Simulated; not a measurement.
# Cost against result

The pair of CO (SMILES [C-]#[O+], atoms 1–2) and SO₂ (SMILES O=S=O, atoms 3–5), both closed shells, in one local arrangement (a lower one may exist), relaxed at PBE0-D4/def2-TZVP:

| atom | x (Å) | y (Å) | z (Å) |
| --- | --- | --- | --- |
| C1 | -0.2859 | -0.0684 | -1.7689 |
| O2 | -0.2286 | 0.2814 | -2.8335 |
| O3 | -0.7619 | 0.7512 | 1.7029 |
| S4 | -0.0762 | -0.4874 | 1.4916 |
| O5 | 1.3527 | -0.4767 | 1.4080 |

Interaction energies are counterpoise-corrected; the time is that of the whole pair.

Program: an electronic-structure code. Basis: as named in each row. Cores are frozen in the correlated methods. B3LYP uses VWN-RPA correlation. Extrapolation: Hartree–Fock as exp(−7.88 √X), correlation as X^−2.97.

Times are rough, for one single point on 4 threads of a shared host (Arm Neoverse V1).

The estimate by CCSD(T) at an estimated basis limit (MP2 extrapolated from triple and quadruple zeta, plus CCSD(T) − MP2 in triple zeta) is -5.6 kJ/mol.

| method | basis | time (s) | interaction energy (kJ/mol) | method less estimate |
| --- | --- | --- | --- | --- |
| HF | STO-3G | under 1 | -4.7 | 0.9 |
| PBE-D4 | STO-3G | under 1 | -7.2 | -1.6 |
| SPW92 | def2-SVP | under 1 | -10.7 | -5.0 |
| PBE-D4 | def2-SVP | under 1 | -7.5 | -1.8 |
| B3LYP-D4 | 6-31G | under 1 | -9.5 | -3.8 |
| PBE0-D4 | def2-SVP | under 1 | -7.4 | -1.8 |
| CCSD(T) | def2-SVP | 1 | -2.3 | 3.3 |
| PBE-D4 | def2-TZVPPD | 1 | -7.2 | -1.6 |
| revPBE-D4 | def2-TZVPPD | 1 | -6.0 | -0.3 |
| BLYP-D4 | def2-TZVPPD | 1 | -5.8 | -0.1 |
| PBE0-D4 | def2-TZVPPD | 2 | -6.9 | -1.2 |
| B3LYP-D4 | def2-TZVPPD | 2 | -6.3 | -0.7 |
| wB97M-V | def2-SVP | 2 | -6.8 | -1.1 |
| HSE06-D4 | def2-TZVPPD | 2 | -6.9 | -1.2 |
| r2SCAN-D4 | def2-TZVPPD | 2 | -5.6 | 0.1 |
| B2PLYP | def2-TZVPPD | 4 | -3.2 | 2.4 |
| wB97X-V | def2-TZVPPD | 4 | -6.2 | -0.5 |
| B97M-V | def2-TZVPPD | 4 | -6.3 | -0.6 |
| wB97M-V | def2-TZVPPD | 6 | -5.9 | -0.3 |
| MP2 | def2-QZVPPD | 8 | -6.0 | -0.4 |
| CCSD(T) | def2-TZVPPD | 54 | -4.7 | 0.9 |

T1 diagnostic: at most 0.022. The restricted Hartree–Fock reference is unstable towards an unrestricted one at one or more of these structures.
